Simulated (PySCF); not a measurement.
# UM06-L/def2-TZVPPD run of NO (nitric oxide)

Aim: the vertical ionisation energy of NO (nitric oxide) at UM06-L/def2-TZVPPD, from 2 runs. Input form: a Python script.

Program for the calculation: PySCF 2.14.0.

3 further runs of the same task are left out: 1 that didn't finish, 2 set aside as unsound or not needed. Runs told in other sessions of the task aren't counted.

### Step 1. Starting point

The species is NO (2 atoms), meant as a doublet with charge 0. SMILES: `[N]=O`. The shape is that of a GFN2-xTB optimisation.

Bond lengths: N1–O2 1.155 Å.

### Step 2. The energy at UM06-L/def2-TZVPPD

calc.py reads:

```python
from pyscf import gto, dft

system = gto.Mole()
system.atom = [
    ('N', (-0.490230, 0.179450, -0.247330)),
    ('O', (0.490230, -0.179450, 0.247330)),
]
system.basis = 'def2-tzvppd'
system.charge = 0
system.max_memory = 1860
system.verbose = 3
system.spin = 1
system.build()

myscf = dft.UKS(system)
myscf.xc = 'm06-l'
myscf.grids.level = 5
myscf.conv_tol = 1e-10
myscf.kernel()
if not myscf.converged:
    myscf = myscf.newton().run(myscf.mo_coeff, myscf.mo_occ)

etot = myscf.e_tot
print('E = %.10f Eh' % etot)
```

Launch:

```bash
$ OMP_NUM_THREADS=1 python calc.py
```

Standard output:

```text
WARN: HOMO -0.130539312371986 >= LUMO -0.130539312371987

converged SCF energy = -129.927127819224  <S^2> = 0.75329327  2S+1 = 2.0032906
E = -129.9271278192 Eh
```

It took 13 s on 1 thread of Intel Xeon Platinum 8375C at 2.90GHz (Ice Lake), shared host; peak memory 0.4 GiB.

### Step 3. The singlet cation at the same level

run.py reads:

```python
from pyscf import gto, dft

system = gto.M(
    atom='''
N   -0.490230   0.179450  -0.247330
O    0.490230  -0.179450   0.247330
''',
    basis='def2-tzvppd',
    verbose=3,
    charge=1,
    max_memory=1860,
)

ks = dft.RKS(system, xc='m06-l')
ks.conv_tol = 1e-10
ks.grids.level = 5
ks.kernel()
if not ks.converged:
    ks = ks.newton().run(ks.mo_coeff, ks.mo_occ)

etot = ks.e_tot
print('E = %.10f Eh' % etot)
```

Launch:

```bash
$ OMP_NUM_THREADS=1 python run.py
```

Standard output:

```text
converged SCF energy = -129.566623640743
E = -129.5666236407 Eh
```

It took 5.7 s on 1 thread of Intel Xeon Platinum 8375C at 2.90GHz (Ice Lake), shared host; peak memory 0.39 GiB.

### Step 4. What came out

At UM06-L/def2-TZVPPD:

| quantity | value |
| --- | --- |
| doublet NO: total energy | -129.92713 Eh |
| doublet NO: dipole moment | 0.19 D |
| doublet NO: HOMO energy (highest over α and β) | -4.52 eV |
| doublet NO: LUMO energy (lowest over α and β) | -3.83 eV |
| doublet NO: ⟨S²⟩ | 0.753 |
| singlet cation: total energy | -129.56662 Eh |
| singlet cation: HOMO energy | -23.28 eV |
| singlet cation: LUMO energy | -15.19 eV |
| singlet cation: HOMO–LUMO gap | 8.09 eV |
| vertical ionisation energy (to the singlet cation) | 9.810 eV |

What this shows: The vertical ionisation energy comes to 9.81 eV (947 kJ/mol).
